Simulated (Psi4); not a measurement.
# C4H2 (1,3-butadiyne): wB97X-D/STO-3G (sweep point 1)

Aim: the vertical electron affinity of C4H2 (1,3-butadiyne) at wB97X-D/STO-3G (sweep point 1), from 2 runs. 

The calculation is run with Psi4 1.11.

**1. The system as given**

C4H2: 6 atoms, total charge 0, spin state singlet. SMILES: `C#CC#C`. Geometry: relaxed at PBE0-D4/def2-TZVP.

Bond lengths: C1–C2 1.205 Å, C2–C3 1.364 Å, C3–C4 1.205 Å, C1–H5 1.064 Å, C4–H6 1.064 Å. Angles: C1–C2–C3 180.0°, C2–C3–C4 180.0°, C2–C1–H5 180.0°, C3–C4–H6 180.0°.

**2. The energy at wB97X-D/STO-3G (sweep point 1)**

Input file calc.py:

```python
import psi4

psi4.set_memory(1600000000)
psi4.set_num_threads(1)
psi4.set_output_file('output.dat', False)

m = psi4.geometry("""
0 1
C      1.419140    -1.102190     0.574700
C      0.512970    -0.398530     0.207720
C     -0.513080     0.398350    -0.207780
C     -1.419150     1.102170    -0.574710
H      2.219890    -1.723930     0.898960
H     -2.219770     1.724120    -0.898890
symmetry c1
""")

psi4.set_options({
    'basis': 'STO-3G',
    'puream': True,
    'scf_type': 'pk',
    'dft_radial_points': 99,
    'dft_spherical_points': 590,
})

e, wfn = psi4.energy("wb97x-d", molecule=m, return_wfn=True)
print('E =', round(e, 9))
```

The run is started by

```console
$ python calc.py
```

output.dat:

```text
Psi4 1.11 release

   => Loading Basis Set <=

    Name: STO-3G
    Role: ORBITAL
    Keyword: BASIS

   => WB97X-D: Empirical Dispersion <=

    Chai and Head-Gordon Dispersion Correction

        s6 =       1.000000

         ---------------------------------------------------------
                                   SCF
                              RKS Reference
                        1 Threads,   1525 MiB Core
         ---------------------------------------------------------

  ==> Geometry <==

    Molecular point group: c1
    Full point group: C1

    Geometry (in Angstrom), charge = 0, multiplicity = 1:

[... 87 lines left out ...]
    Weights Tolerance      =       1.00E-15
[... 55 lines left out ...]
   @RKS iter   1:  -151.51423131171470   -1.89483e+00   2.06528e-03 ADIIS/DIIS
[... 2 lines left out ...]
   @RKS iter   4:  -151.51593323771942   -2.03586e-04   3.81174e-05 DIIS
[... 2 lines left out ...]
  Energy and wave function converged.
[... 33 lines left out ...]
    Nuclear Repulsion Energy =             77.3949781538304649
[... 2 lines left out ...]
    DFT Exchange-Correlation Energy =     -15.3719665068092528
[... 2 lines left out ...]
    Total Energy =                       -151.5159348470925522
[... 1 line left out ...]
Computation Completed

Properties will be evaluated at   0.000000,   0.000000,   0.000000 [a0]

Properties computed using the SCF density matrix

 Multipole Moments:

 ------------------------------------------------------------------------------------
     Multipole            Electronic (a.u.)      Nuclear  (a.u.)        Total (a.u.)
 ------------------------------------------------------------------------------------

 L = 1.  Multiply by 2.5417464519 to convert [e a0] to [Debye]
 Dipole X            :         -0.0002403            0.0003054            0.0000651
 Dipole Y            :         -0.0000776            0.0000998            0.0000222
 Dipole Z            :          0.0000036           -0.0000018            0.0000018
 Magnitude           :                                                    0.0000688

 ------------------------------------------------------------------------------------

	total time  =          3 seconds =       0.05 minutes
```

On the terminal:

```text
E = -151.515934847
```

Run time: 3.3 s. Hardware: 1 thread of Intel Xeon 6975P-C (Granite Rapids), shared host; peak memory 0.41 GiB.

**3. The doublet anion at the same level**

Input file c4h2.py:

```python
import psi4

psi4.set_memory('1600 MB')
psi4.set_num_threads(1)
psi4.set_output_file('c4h2.out', False)

geom = psi4.geometry("""
-1 2
C      1.419140    -1.102190     0.574700
C      0.512970    -0.398530     0.207720
C     -0.513080     0.398350    -0.207780
C     -1.419150     1.102170    -0.574710
H      2.219890    -1.723930     0.898960
H     -2.219770     1.724120    -0.898890
symmetry c1
""")

psi4.set_options({
    'basis': 'STO-3G',
    'reference': 'uks',
    'puream': True,
    'scf_type': 'pk',
    'dft_radial_points': 99,
    'dft_spherical_points': 590,
    'maxiter': 100,
})

E = psi4.energy('wb97x-d', molecule=geom)
print('E =', round(E, 9))
for k, v in sorted(psi4.core.scalar_variables().items()):
    print(f'{k:45s} {v:18.10f}')
```

The run is started by

```console
$ python c4h2.py
```

c4h2.out:

```text
Psi4 1.11 release

   => Loading Basis Set <=

    Name: STO-3G
    Role: ORBITAL
    Keyword: BASIS

   => WB97X-D: Empirical Dispersion <=

    Chai and Head-Gordon Dispersion Correction

        s6 =       1.000000

         ---------------------------------------------------------
                                   SCF
                              UKS Reference
                        1 Threads,   1525 MiB Core
         ---------------------------------------------------------

  ==> Geometry <==

    Molecular point group: c1
    Full point group: C1

    Geometry (in Angstrom), charge = -1, multiplicity = 2:

[... 142 lines left out ...]
   @UKS iter SAD:  -149.61939912636154   -1.49619e+02   0.00000e+00
[... 3 lines left out ...]
   @UKS iter   4:  -151.31339269659841   -4.18432e-04   3.10227e-04 ADIIS/DIIS
[... 3 lines left out ...]
   @UKS iter   8:  -151.31351392711863   -1.08164e-07   1.50104e-06 DIIS
[... 11 lines left out ...]
   @S^2 Expected:                7.500000000E-01
[... 35 lines left out ...]
    Final Occupation by Irrep:
[... 12 lines left out ...]
    Two-Electron Energy =                 152.1538490989719321
[... 3 lines left out ...]
    Total Energy =                       -151.3135139307580062
[... 1 line left out ...]
  UHF NO Occupations:
  HONO-2 :   12  A 1.9997079
  HONO-1 :   13  A 1.9948253
  HONO-0 :   14  A 1.0000000
  LUNO+0 :   15  A 0.0051747
  LUNO+1 :   16  A 0.0002921
  LUNO+2 :   17  A 0.0002449
  LUNO+3 :   18  A 0.0002447

Computation Completed

Properties will be evaluated at   0.000000,   0.000000,   0.000000 [a0]

Properties computed using the SCF density matrix

 Multipole Moments:

 ------------------------------------------------------------------------------------
     Multipole            Electronic (a.u.)      Nuclear  (a.u.)        Total (a.u.)
 ------------------------------------------------------------------------------------

 L = 1.  Multiply by 2.5417464519 to convert [e a0] to [Debye]
 Dipole X            :         -0.0003006            0.0003054            0.0000048
 Dipole Y            :         -0.0000850            0.0000998            0.0000148
 Dipole Z            :          0.0000181           -0.0000018            0.0000163
 Magnitude           :                                                    0.0000225

 ------------------------------------------------------------------------------------

	total time  =          4 seconds =       0.07 minutes
```

Standard output:

```text
E = -151.313513931
CURRENT ENERGY                                   -151.3135139308
CURRENT REFERENCE ENERGY                         -151.3135139308
DD SOLVATION ENERGY                                 0.0000000000
DFT FUNCTIONAL TOTAL ENERGY                      -151.3127980283
DFT TOTAL ENERGY                                 -151.3135139308
DFT VV10 ENERGY                                     0.0000000000
DFT XC ENERGY                                     -15.7295114216
DISPERSION CORRECTION ENERGY                       -0.0007159025
GRID ELECTRONS ALPHA                               13.9999999850
GRID ELECTRONS BETA                                12.9999999851
GRID ELECTRONS TOTAL                               26.9999999701
NUCLEAR REPULSION ENERGY                           77.3949781538
ONE-ELECTRON ENERGY                              -365.1321138595
PCM POLARIZATION ENERGY                             0.0000000000
PE ENERGY                                           0.0000000000
SCF ITERATION ENERGY                             -151.3135139308
SCF ITERATIONS                                      9.0000000000
SCF TOTAL ENERGY                                 -151.3135139308
TWO-ELECTRON ENERGY                               152.1538490990
WB97X-D DISPERSION CORRECTION ENERGY               -0.0007159025
XC GRID RADIAL POINTS                              99.0000000000
XC GRID SPHERICAL POINTS                          590.0000000000
XC GRID TOTAL POINTS                           327138.0000000000
```

Wall time 5.4 s (1 thread of Intel Xeon 6975P-C (Granite Rapids), shared host); peak memory 0.42 GiB.

**4. Summary of results**

Level: wB97X-D/STO-3G (sweep point 1).

| quantity | value |
| --- | --- |
| singlet C4H2: total energy | -151.51593 Eh |
| singlet C4H2: dipole moment | 0.00 D |
| singlet C4H2: HOMO energy | -7.69 eV |
| singlet C4H2: LUMO energy | 4.27 eV |
| singlet C4H2: HOMO–LUMO gap | 11.96 eV |
| singlet C4H2: dispersion energy | -1.88 kJ/mol |
| doublet anion: total energy | -151.31351 Eh |
| doublet anion: HOMO energy (highest over α and β) | 6.78 eV |
| doublet anion: LUMO energy (lowest over α and β) | 12.74 eV |
| doublet anion: dispersion energy | -1.88 kJ/mol |
| doublet anion: ⟨S²⟩ | 0.762 |
| vertical electron affinity (to the doublet anion) | -5.508 eV |

What this shows: The anion lies 5.51 eV (531 kJ/mol) above the neutral: the electron isn't bound at this level, and such a value depends on the basis. Without diffuse functions anions come out too high. The HOMO of this anion lies above zero, so its frontier levels hang on the basis. The HOMO (doublet anion) lies at positive energy, 6.78 eV: either the electron is unbound or self-interaction and a compact basis push the level up; values depend on the basis.
